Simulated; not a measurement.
Related cells compared by their lattice constants.

Cell A: Si (P6₃/mmc), 4 atoms in the cell; this is a structure built by hand that this text hasn't matched to a measured one, k-point mesh 12×12×6 on the run's own vectors.
```yaml
crystal:
  lattice:
    - [3.85125, 0.00000, 0.00000]
    - [-1.92562, 3.33528, 0.00000]
    - [0.00000, 0.00000, 6.36469]
  atoms:
    - { symbol: Si, position: [0.33333, 0.66667, 0.06295] }
    - { symbol: Si, position: [0.66667, 0.33333, 0.56295] }
    - { symbol: Si, position: [0.66667, 0.33333, 0.93705] }
    - { symbol: Si, position: [0.33333, 0.66667, 0.43705] }
```

Cell B: Si (P6₃/mmc), 8 atoms in the cell; this is a structure built by hand that this text hasn't matched to a measured one, k-point mesh 12×12×4 on the run's own vectors.
```xyz
8
Lattice="3.8587 0.0000 0.0000 -1.9293 3.3417 0.0000 0.0000 0.0000 12.6754" Properties=species:S:1:pos:R:3 pbc="T T T"
Si     0.0000     0.0000     1.1821
Si     0.0000     0.0000     7.5198
Si     0.0000     0.0000    11.4933
Si     0.0000     0.0000     5.1556
Si     0.0000     2.2278     1.9762
Si     1.9293     1.1139     8.3139
Si     1.9293     1.1139    10.6992
Si     0.0000     2.2278     4.3615
```

Plane-wave PAW calculations with the program, its PAW set soft_1. Each column's cells are at rest at that level. No structure search was made; lower ones may exist. The meshes named are those of the closing points. Distinct lengths of the conventional cell; for sheets those of the run's cell.

Values (Å):

```tsv
cell	PBE	r2SCAN (own geometry)
A	3.851, 6.365	3.832, 6.342
B	3.859, 12.675	3.840, 12.623
```

With PBE the first length of B exceeds that of A by 0.008 Å. With r2SCAN (own geometry) the first length of B exceeds that of A by 0.008 Å.
